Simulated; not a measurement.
# [P5]- (P₅−): geometry optimisation

Aim: relax [P5]- (P₅−) at this level.

Program: an electronic-structure code. Level of theory: RKS PBE0-D4/def2-SVPD. These are calculated values, not measurements.

2 further runs of the same task are left out: 1 that didn't finish, 1 set aside as unsound or not needed.

## 1. The starting structure

5 atoms, charge -1, spin multiplicity 1.

Atoms are counted from 1 here; the program's logs count them from 0.

Bond lengths: P1–P2 2.125 Å, P1–P5 2.125 Å, P2–P3 2.125 Å, P3–P4 2.125 Å, P4–P5 2.124 Å. Angles: P2–P1–P5 108.1°, P1–P2–P3 107.9°, P2–P3–P4 108.1°, P3–P4–P5 108.0°, P1–P5–P4 108.0°.

Coordinates:

```xyz
5

P     0.3088   -0.8303   -1.5744
P     1.3658   -1.1608    0.2387
P     0.5347    0.1133    1.7218
P    -1.0348    1.2306    0.8260
P    -1.1744    0.6471   -1.2120
```

## 2. Relaxation

input.yaml

```yaml
crystal:
  periodic: [false, false, false]
  atoms:
    - { symbol: P, position_ang: [0.308812, -0.830258, -1.574398] }
    - { symbol: P, position_ang: [1.365756, -1.160813, 0.238701] }
    - { symbol: P, position_ang: [0.5347, 0.113346, 1.72176] }
    - { symbol: P, position_ang: [-1.03484, 1.2306, 0.825976] }
    - { symbol: P, position_ang: [-1.174427, 0.647125, -1.212039] }
total_charge: -1
basis:
  gaussian: { orbitals: def2-SVPD }
hamiltonian:
  xc: pbe0
  dispersion: d4
output:
  forces: true
relax:
  f_tol: 0.003
  max_steps: 120
```

On the command line:

```sh
> dft run input.yaml --threads 1 --pin off --max-ram 2560MiB --backend cpu --events-out ev --progress --plain --runs-dir out
```

The log of the run, shortened:

```text
Warning: RAYON_NUM_THREADS=1 ignored (pool sized by the plan → 1); use --threads N
[...]
Functional definition: PBE0
[...]
1175 factors; integrals over basis functions are off by at most 2.5e-4 eV
[...]
mean field -46415.66722876 eV, -1705.7443089879 hartree, gradient 2.3e-5 eV, S^2 0.000000; 0 other end points of the search recorded, 0 dependent functions left out
[...]
reference -46415.66725758 eV, -1705.7443100468 hartree; 38, 38 occupied and 82, 82 virtual orbitals, 1175 factors
relax step   1: F+E_penalty+E_count = -46416.03268900 eV  Δ(F+E_penalty+E_count) = +0.000e0 eV  max|allowed force component| = 4.206e-1 eV/Å  Δτ_max = 0.0000 Å  (24 SCF iters, accepted)
[...]
relax step   2: F+E_penalty+E_count = -46416.05295828 eV  Δ(F+E_penalty+E_count) = -2.027e-2 eV  max|allowed force component| = 5.001e-2 eV/Å  Δτ_max = 0.0196 Å  (26 SCF iters, accepted)
[...]
relax step   3: F+E_penalty+E_count = -46416.05312817 eV  Δ(F+E_penalty+E_count) = -1.699e-4 eV  max|allowed force component| = 5.034e-4 eV/Å  Δτ_max = 0.0030 Å  (24 SCF iters, accepted)
1175 factors; integrals over basis functions are off by at most 2.2e-4 eV
[...]
mean field -46415.68557431 eV, -1705.7449831741 hartree, gradient 1.2e-5 eV, S^2 0.000000; 1 other end points of the search recorded, 0 dependent functions left out
[...]
reference -46415.68560286 eV, -1705.7449842234 hartree; 38, 38 occupied and 82, 82 virtual orbitals, 1175 factors
Total energy: -46416.05315672 eV, -1705.7584915786 hartree
Atom 0 at     0.305760    -0.822327    -1.559583 Å, force    -0.000014     0.000211     0.000503 eV/Å
Atom 1 at     1.351524    -1.148688     0.236210 Å, force    -0.000140     0.000046    -0.000104 eV/Å
Atom 2 at     0.529533     0.112377     1.705579 Å, force    -0.000189     0.000046    -0.000503 eV/Å
Atom 3 at    -1.024260     1.218163     0.817877 Å, force     0.000176    -0.000234    -0.000109 eV/Å
Atom 4 at    -1.162556     0.640475    -1.200083 Å, force     0.000167    -0.000069     0.000213 eV/Å
Dipole moment:    -0.000000     0.000000    -0.000001 e Å
```

Wall time 47 s (1 thread of Arm Neoverse N1, shared host); peak memory 0.31 GiB.

Step by step:

```csv
step,energy from step 1 (eV),largest force component (eV/Å)
1,0.0000,0.4206
2,-0.0203,0.0500
3,-0.0204,0.0005
```

Distances of close pairs at the start and the end, largest changes first:

```csv
bond,before (Å),after (Å),change (Å)
P3–P4,2.125,2.104,-0.021
P1–P5,2.125,2.104,-0.021
P1–P2,2.125,2.104,-0.021
P2–P3,2.125,2.104,-0.021
P4–P5,2.124,2.104,-0.021
```

## 3. Summary of results

```
             quantity      value
        energy gained  0.0204 eV
root mean square move    0.018 Å
```

In words: Bond lengths: P1–P2 2.104 Å, P1–P5 2.104 Å, P2–P3 2.104 Å, P3–P4 2.104 Å, P4–P5 2.104 Å. Angles: P2–P1–P5 108.0°, P1–P2–P3 108.0°, P2–P3–P4 108.0°, P3–P4–P5 108.0°, P1–P5–P4 108.0°. No frequencies were computed here.
